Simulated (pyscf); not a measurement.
HO–Ga [singlet] + H₂ → GaH [singlet] + H₂O, a four-centre exchange (singlet surface; Ga–O, H–H broken, Ga–H, H–O formed). Single points on ωB97X-D3(BJ)/def2-SVP structures (PySCF, gas phase). Energies in eV from the separated reactants.

Small-basis levels: PySCF, no dispersion term, spherical d functions. AM1 to PM7: differences of heats of formation from MOPAC, which are fitted to 298 K values and so differ in kind from electronic energies by zero-point and thermal terms. 

| level | barrier | reaction energy |
|---|---|---|
| HF/3-21G | 1.98 | +2.01 |
| SVWN5/6-31G*+LANL2DZ | 0.89 | +1.52 |
| BP86/6-31G*+LANL2DZ | 1.36 | +1.54 |
| B3LYP/STO-3G | 2.12 | +2.54 |
| B3LYP/LANL2DZ | 1.60 | +1.80 |
| B3LYP/6-31G*+LANL2DZ | 1.55 | +1.51 |
| M06-2X/6-31G*+LANL2DZ | 1.52 | +1.44 |
| B3LYP/def2-SVP | 1.23 | +1.29 |
| PM7 | 3.07 | +3.07 |
| ωB97M-D3(BJ)/def2-TZVP | 1.34 | +1.19 |

Against the last row the barrier runs from -0.45 (SVWN5/6-31G*+LANL2DZ) to +1.73 eV (PM7). At HF/3-21G, SVWN5/6-31G*+LANL2DZ, BP86/6-31G*+LANL2DZ, B3LYP/STO-3G, B3LYP/LANL2DZ, B3LYP/def2-SVP this geometry lies under one side, so the entry may be no barrier of that level: it is a single point on another level's saddle. ωB97M-D3(BJ)/def2-TZVP has limits of its own. On the product side the descent ends in a bound adduct, 0.43 eV under the separated species and 0.53 eV under the saddle at ωB97X-D3(BJ)/def2-TZVP. At the saddle there is also a short Ga–H contact that neither side keeps. This is the saddle that the search found; another between the same sides may lie lower. In the def2 sets elements up to Kr have no core potential.
